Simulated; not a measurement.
## Molecular dynamics of C2H4N

The input (input.yaml):

```yaml
crystal:
  periodic: [false, false, false]
  atoms:
    - { symbol: H, position_ang: [-0.3026, -0.3816, 0.3495] }
    - { symbol: C, position_ang: [0.887, -0.078, -0.3006] }
    - { symbol: C, position_ang: [1.8956, 0.1778, -0.8837] }
    - { symbol: "N", position_ang: [-1.5457, -0.3635, 0.8465] }
    - { symbol: H, position_ang: [2.8052, 0.4128, -1.3627] }
    - { symbol: H, position_ang: [-2.1429, -0.2981, 0.0245] }
    - { symbol: H, position_ang: [-1.5965, 0.5306, 1.3265] }
magnetization:
  spin_polarized: true
  initial_magnetization: 1
basis:
  gaussian: { orbitals: def2-SVP }
hamiltonian:
  xc: lda
md:
  timestep: 0.5
  n_steps: 150
  ensemble: nve
  temperature: 1000.0
  initial_velocities: maxwell_boltzmann
  seed: 942954
```

Launched with:

```bash
$ dft run input.yaml --threads 1 --pin off --max-ram 2048MiB --backend cpu --events-out ev --progress --plain --runs-dir out
```

It starts from a rough guess of a transition structure, not a stationary point.

Output, in part (one step line in 2, the closing report, with atoms numbered from 0):

```
md step     0: t =     0.00 fs  T =  1000.0 K  F+E_penalty+E_count = -3588.35766023 eV  E_kin = 0.646300 eV  conserved = -3587.71136024 eV  (60 SCF iters)
md step     2: t =     1.00 fs  T =  1069.4 K  F+E_penalty+E_count = -3588.40357416 eV  E_kin = 0.691182 eV  conserved = -3587.71239220 eV  (35 SCF iters)
md step     4: t =     2.00 fs  T =  1033.0 K  F+E_penalty+E_count = -3588.38002178 eV  E_kin = 0.667608 eV  conserved = -3587.71241331 eV  (38 SCF iters)
md step     6: t =     3.00 fs  T =   883.9 K  F+E_penalty+E_count = -3588.28305750 eV  E_kin = 0.571263 eV  conserved = -3587.71179481 eV  (41 SCF iters)
md step     8: t =     4.00 fs  T =   680.8 K  F+E_penalty+E_count = -3588.15094145 eV  E_kin = 0.440033 eV  conserved = -3587.71090868 eV  (42 SCF iters)
md step    10: t =     5.00 fs  T =   507.2 K  F+E_penalty+E_count = -3588.03812756 eV  E_kin = 0.327800 eV  conserved = -3587.71032739 eV  (42 SCF iters)
md step    12: t =     6.00 fs  T =   419.5 K  F+E_penalty+E_count = -3587.98139135 eV  E_kin = 0.271099 eV  conserved = -3587.71029212 eV  (43 SCF iters)
md step    14: t =     7.00 fs  T =   425.0 K  F+E_penalty+E_count = -3587.98519571 eV  E_kin = 0.274682 eV  conserved = -3587.71051403 eV  (41 SCF iters)
md step    16: t =     8.00 fs  T =   506.0 K  F+E_penalty+E_count = -3588.03770294 eV  E_kin = 0.327035 eV  conserved = -3587.71066837 eV  (41 SCF iters)
md step    18: t =     9.00 fs  T =   644.1 K  F+E_penalty+E_count = -3588.12737300 eV  E_kin = 0.416305 eV  conserved = -3587.71106813 eV  (40 SCF iters)
md step    20: t =    10.00 fs  T =   798.4 K  F+E_penalty+E_count = -3588.22785994 eV  E_kin = 0.515979 eV  conserved = -3587.71188083 eV  (40 SCF iters)
md step    22: t =    11.00 fs  T =   894.4 K  F+E_penalty+E_count = -3588.29066128 eV  E_kin = 0.578031 eV  conserved = -3587.71263061 eV  (38 SCF iters)
md step    24: t =    12.00 fs  T =   863.9 K  F+E_penalty+E_count = -3588.27118258 eV  E_kin = 0.558336 eV  conserved = -3587.71284691 eV  (36 SCF iters)
md step    26: t =    13.00 fs  T =   696.2 K  F+E_penalty+E_count = -3588.16183749 eV  E_kin = 0.449959 eV  conserved = -3587.71187874 eV  (34 SCF iters)
md step    28: t =    14.00 fs  T =   484.8 K  F+E_penalty+E_count = -3588.02358840 eV  E_kin = 0.313318 eV  conserved = -3587.71026998 eV  (35 SCF iters)
md step    30: t =    15.00 fs  T =   372.3 K  F+E_penalty+E_count = -3587.95032989 eV  E_kin = 0.240646 eV  conserved = -3587.70968420 eV  (55 SCF iters)
md step    32: t =    16.00 fs  T =   411.9 K  F+E_penalty+E_count = -3587.97680738 eV  E_kin = 0.266206 eV  conserved = -3587.71060138 eV  (33 SCF iters)
md step    34: t =    17.00 fs  T =   527.8 K  F+E_penalty+E_count = -3588.05277246 eV  E_kin = 0.341115 eV  conserved = -3587.71165793 eV  (33 SCF iters)
md step    36: t =    18.00 fs  T =   626.2 K  F+E_penalty+E_count = -3588.11662933 eV  E_kin = 0.404732 eV  conserved = -3587.71189694 eV  (34 SCF iters)
md step    38: t =    19.00 fs  T =   676.4 K  F+E_penalty+E_count = -3588.14903148 eV  E_kin = 0.437129 eV  conserved = -3587.71190240 eV  (34 SCF iters)
md step    40: t =    20.00 fs  T =   678.8 K  F+E_penalty+E_count = -3588.15036464 eV  E_kin = 0.438711 eV  conserved = -3587.71165396 eV  (35 SCF iters)
md step    42: t =    21.00 fs  T =   655.4 K  F+E_penalty+E_count = -3588.13491603 eV  E_kin = 0.423567 eV  conserved = -3587.71134938 eV  (35 SCF iters)
md step    44: t =    22.00 fs  T =   628.2 K  F+E_penalty+E_count = -3588.11737212 eV  E_kin = 0.405985 eV  conserved = -3587.71138721 eV  (35 SCF iters)
md step    46: t =    23.00 fs  T =   600.1 K  F+E_penalty+E_count = -3588.09881014 eV  E_kin = 0.387875 eV  conserved = -3587.71093536 eV  (34 SCF iters)
md step    48: t =    24.00 fs  T =   609.7 K  F+E_penalty+E_count = -3588.10429680 eV  E_kin = 0.394029 eV  conserved = -3587.71026752 eV  (35 SCF iters)
md step    50: t =    25.00 fs  T =   711.0 K  F+E_penalty+E_count = -3588.16982985 eV  E_kin = 0.459509 eV  conserved = -3587.71032118 eV  (34 SCF iters)
md step    52: t =    26.00 fs  T =   896.4 K  F+E_penalty+E_count = -3588.29064214 eV  E_kin = 0.579358 eV  conserved = -3587.71128412 eV  (33 SCF iters)
md step    54: t =    27.00 fs  T =  1077.5 K  F+E_penalty+E_count = -3588.40893973 eV  E_kin = 0.696392 eV  conserved = -3587.71254819 eV  (33 SCF iters)
md step    56: t =    28.00 fs  T =  1141.6 K  F+E_penalty+E_count = -3588.45100156 eV  E_kin = 0.737842 eV  conserved = -3587.71315946 eV  (33 SCF iters)
md step    58: t =    29.00 fs  T =  1040.1 K  F+E_penalty+E_count = -3588.38471425 eV  E_kin = 0.672190 eV  conserved = -3587.71252408 eV  (33 SCF iters)
md step    60: t =    30.00 fs  T =   838.3 K  F+E_penalty+E_count = -3588.25284174 eV  E_kin = 0.541771 eV  conserved = -3587.71107072 eV  (33 SCF iters)
md step    62: t =    31.00 fs  T =   672.2 K  F+E_penalty+E_count = -3588.14454359 eV  E_kin = 0.434460 eV  conserved = -3587.71008360 eV  (33 SCF iters)
md step    64: t =    32.00 fs  T =   636.4 K  F+E_penalty+E_count = -3588.12150675 eV  E_kin = 0.411302 eV  conserved = -3587.71020444 eV  (31 SCF iters)
md step    66: t =    33.00 fs  T =   724.5 K  F+E_penalty+E_count = -3588.17928672 eV  E_kin = 0.468261 eV  conserved = -3587.71102615 eV  (32 SCF iters)
md step    68: t =    34.00 fs  T =   860.3 K  F+E_penalty+E_count = -3588.26794157 eV  E_kin = 0.556005 eV  conserved = -3587.71193658 eV  (33 SCF iters)
md step    70: t =    35.00 fs  T =   955.6 K  F+E_penalty+E_count = -3588.33000870 eV  E_kin = 0.617628 eV  conserved = -3587.71238032 eV  (33 SCF iters)
md step    72: t =    36.00 fs  T =   960.8 K  F+E_penalty+E_count = -3588.33327160 eV  E_kin = 0.620979 eV  conserved = -3587.71229212 eV  (33 SCF iters)
md step    74: t =    37.00 fs  T =   874.8 K  F+E_penalty+E_count = -3588.27734662 eV  E_kin = 0.565395 eV  conserved = -3587.71195176 eV  (33 SCF iters)
md step    76: t =    38.00 fs  T =   723.7 K  F+E_penalty+E_count = -3588.17933337 eV  E_kin = 0.467699 eV  conserved = -3587.71163462 eV  (33 SCF iters)
md step    78: t =    39.00 fs  T =   538.1 K  F+E_penalty+E_count = -3588.05899990 eV  E_kin = 0.347758 eV  conserved = -3587.71124154 eV  (33 SCF iters)
md step    80: t =    40.00 fs  T =   364.1 K  F+E_penalty+E_count = -3587.94561435 eV  E_kin = 0.235325 eV  conserved = -3587.71028922 eV  (34 SCF iters)
md step    82: t =    41.00 fs  T =   290.1 K  F+E_penalty+E_count = -3587.89702251 eV  E_kin = 0.187486 eV  conserved = -3587.70953643 eV  (34 SCF iters)
md step    84: t =    42.00 fs  T =   376.7 K  F+E_penalty+E_count = -3587.95367080 eV  E_kin = 0.243429 eV  conserved = -3587.71024137 eV  (34 SCF iters)
md step    86: t =    43.00 fs  T =   564.8 K  F+E_penalty+E_count = -3588.07648052 eV  E_kin = 0.365050 eV  conserved = -3587.71143004 eV  (34 SCF iters)
md step    88: t =    44.00 fs  T =   745.2 K  F+E_penalty+E_count = -3588.19380347 eV  E_kin = 0.481629 eV  conserved = -3587.71217454 eV  (34 SCF iters)
md step    90: t =    45.00 fs  T =   841.6 K  F+E_penalty+E_count = -3588.25662545 eV  E_kin = 0.543954 eV  conserved = -3587.71267146 eV  (33 SCF iters)
md step    92: t =    46.00 fs  T =   812.8 K  F+E_penalty+E_count = -3588.23792353 eV  E_kin = 0.525295 eV  conserved = -3587.71262856 eV  (33 SCF iters)
md step    94: t =    47.00 fs  T =   676.7 K  F+E_penalty+E_count = -3588.14883851 eV  E_kin = 0.437371 eV  conserved = -3587.71146795 eV  (31 SCF iters)
md step    96: t =    48.00 fs  T =   542.1 K  F+E_penalty+E_count = -3588.06062311 eV  E_kin = 0.350387 eV  conserved = -3587.71023636 eV  (30 SCF iters)
md step    98: t =    49.00 fs  T =   515.8 K  F+E_penalty+E_count = -3588.04376250 eV  E_kin = 0.333347 eV  conserved = -3587.71041577 eV  (29 SCF iters)
md step   100: t =    50.00 fs  T =   593.5 K  F+E_penalty+E_count = -3588.09457698 eV  E_kin = 0.383600 eV  conserved = -3587.71097670 eV  (31 SCF iters)
md step   102: t =    51.00 fs  T =   726.9 K  F+E_penalty+E_count = -3588.18110603 eV  E_kin = 0.469805 eV  conserved = -3587.71130102 eV  (33 SCF iters)
md step   104: t =    52.00 fs  T =   871.4 K  F+E_penalty+E_count = -3588.27539713 eV  E_kin = 0.563210 eV  conserved = -3587.71218737 eV  (33 SCF iters)
md step   106: t =    53.00 fs  T =   945.2 K  F+E_penalty+E_count = -3588.32366911 eV  E_kin = 0.610897 eV  conserved = -3587.71277163 eV  (33 SCF iters)
md step   108: t =    54.00 fs  T =   893.3 K  F+E_penalty+E_count = -3588.28958349 eV  E_kin = 0.577363 eV  conserved = -3587.71222008 eV  (34 SCF iters)
md step   110: t =    55.00 fs  T =   756.2 K  F+E_penalty+E_count = -3588.19991845 eV  E_kin = 0.488711 eV  conserved = -3587.71120721 eV  (34 SCF iters)
md step   112: t =    56.00 fs  T =   621.6 K  F+E_penalty+E_count = -3588.11226654 eV  E_kin = 0.401771 eV  conserved = -3587.71049516 eV  (34 SCF iters)
md step   114: t =    57.00 fs  T =   556.2 K  F+E_penalty+E_count = -3588.06978169 eV  E_kin = 0.359497 eV  conserved = -3587.71028470 eV  (34 SCF iters)
md step   116: t =    58.00 fs  T =   580.8 K  F+E_penalty+E_count = -3588.08585619 eV  E_kin = 0.375376 eV  conserved = -3587.71048068 eV  (53 SCF iters)
md step   118: t =    59.00 fs  T =   677.9 K  F+E_penalty+E_count = -3588.14899908 eV  E_kin = 0.438128 eV  conserved = -3587.71087072 eV  (31 SCF iters)
md step   120: t =    60.00 fs  T =   814.6 K  F+E_penalty+E_count = -3588.23755407 eV  E_kin = 0.526457 eV  conserved = -3587.71109695 eV  (32 SCF iters)
md step   122: t =    61.00 fs  T =   970.0 K  F+E_penalty+E_count = -3588.33835800 eV  E_kin = 0.626922 eV  conserved = -3587.71143586 eV  (33 SCF iters)
md step   124: t =    62.00 fs  T =  1105.6 K  F+E_penalty+E_count = -3588.42735216 eV  E_kin = 0.714551 eV  conserved = -3587.71280066 eV  (33 SCF iters)
md step   126: t =    63.00 fs  T =  1110.7 K  F+E_penalty+E_count = -3588.43161065 eV  E_kin = 0.717868 eV  conserved = -3587.71374263 eV  (33 SCF iters)
md step   128: t =    64.00 fs  T =   923.8 K  F+E_penalty+E_count = -3588.30939767 eV  E_kin = 0.597074 eV  conserved = -3587.71232325 eV  (32 SCF iters)
md step   130: t =    65.00 fs  T =   678.3 K  F+E_penalty+E_count = -3588.14827335 eV  E_kin = 0.438377 eV  conserved = -3587.70989662 eV  (31 SCF iters)
md step   132: t =    66.00 fs  T =   588.8 K  F+E_penalty+E_count = -3588.08973641 eV  E_kin = 0.380547 eV  conserved = -3587.70918944 eV  (30 SCF iters)
md step   134: t =    67.00 fs  T =   720.6 K  F+E_penalty+E_count = -3588.17645402 eV  E_kin = 0.465734 eV  conserved = -3587.71072006 eV  (32 SCF iters)
md step   136: t =    68.00 fs  T =   941.8 K  F+E_penalty+E_count = -3588.32117278 eV  E_kin = 0.608667 eV  conserved = -3587.71250591 eV  (33 SCF iters)
md step   138: t =    69.00 fs  T =  1087.3 K  F+E_penalty+E_count = -3588.41566455 eV  E_kin = 0.702726 eV  conserved = -3587.71293856 eV  (33 SCF iters)
md step   140: t =    70.00 fs  T =  1102.4 K  F+E_penalty+E_count = -3588.42484928 eV  E_kin = 0.712495 eV  conserved = -3587.71235394 eV  (32 SCF iters)
md step   142: t =    71.00 fs  T =  1025.8 K  F+E_penalty+E_count = -3588.37476515 eV  E_kin = 0.662977 eV  conserved = -3587.71178769 eV  (33 SCF iters)
md step   144: t =    72.00 fs  T =   903.2 K  F+E_penalty+E_count = -3588.29539770 eV  E_kin = 0.583757 eV  conserved = -3587.71164028 eV  (33 SCF iters)
md step   146: t =    73.00 fs  T =   751.4 K  F+E_penalty+E_count = -3588.19704317 eV  E_kin = 0.485632 eV  conserved = -3587.71141112 eV  (33 SCF iters)
md step   148: t =    74.00 fs  T =   596.7 K  F+E_penalty+E_count = -3588.09632055 eV  E_kin = 0.385672 eV  conserved = -3587.71064851 eV  (34 SCF iters)
md step   150: t =    75.00 fs  T =   507.8 K  F+E_penalty+E_count = -3588.03813473 eV  E_kin = 0.328222 eV  conserved = -3587.70991308 eV  (55 SCF iters)
Total energy: -3588.03815995 eV, -131.8579703184 hartree
Atom 0 at     0.125788     0.295483     0.776258 Å, force     1.727726    -0.910993    -1.166416 eV/Å
Atom 1 at     1.042268     0.078077     0.030173 Å, force     1.162642     1.206142    -3.397054 eV/Å
Atom 2 at     1.754845     0.114388    -1.048866 Å, force    -2.132850    -1.007459     3.501964 eV/Å
Atom 3 at    -1.546721    -0.421423     0.772131 Å, force    -1.392635     1.594321    -0.650454 eV/Å
Atom 4 at     2.430770    -0.185163    -1.905970 Å, force    -0.764057     0.565740     1.072646 eV/Å
Atom 5 at    -1.648578    -0.515866    -0.273789 Å, force     0.433034    -0.609228     0.078183 eV/Å
Atom 6 at    -2.303528     0.369967     0.801401 Å, force     0.966140    -0.838523     0.561131 eV/Å
Dipole moment:    -0.327209     0.134766    -0.296329 e Å
```

All steps were run. The conserved energy stayed within 0.34 meV per atom of its start (net change 0.21 meV per atom), so the integration is sound. A run of 0.075 ps of so small a system gives no equilibrium averages.

The step under study would form H1–N4 and break H1–C2. These pairs go: H1–N4 1.34 → 1.82 Å, H1–C2 1.39 → 1.20 Å. In the last frame they stand as before the step (other bonds may differ from the relaxed reactants and products). It ends as C2H2 + H2N. Pairs count as bonded within 1.25 times the sum of covalent radii (0.12 Å more for H–H).

Last frame:

```xyz
7
Properties=species:S:1:pos:R:3
H 0.126 0.295 0.776
C 1.042 0.078 0.030
C 1.755 0.114 -1.049
N -1.547 -0.421 0.772
H 2.431 -0.185 -1.906
H -1.649 -0.516 -0.274
H -2.304 0.370 0.801
```

Run time: 2.3 min on 1 CPU thread of a shared host.
